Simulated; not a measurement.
For omega Ti (model structure), PBE (plane waves, PAW) gives:

| Item | Value |
|---|---|
| lattice constant a | 4.581 Å |
| lattice parameter c | 2.833 Å |

Question: What does r²SCAN+rVV10 (PAW) give for the same quantities?

Answer: 
- lattice constant a: 4.555 Å (drops by 0.6 %)
- lattice parameter c: 2.819 Å (drops by 0.5 %)

Changes are worked out from the printed values.

Unless a cell is named, each level is at its own relaxed cell (PBE 17.16, r²SCAN+rVV10 16.88 Å³/atom).

The crystal itself was run without spin with PBE, r²SCAN+rVV10; a magnetic state was not tried in these runs.

The program's density-functional and Hartree–Fock values are scalar-relativistic unless marked +SOC, with PAW data made under PBE.

Omega Ti is the known hexagonal high-pressure phase of titanium (P6/mmm, three atoms per cell); the starting cell was built from this prototype and relaxed with its symmetry kept.
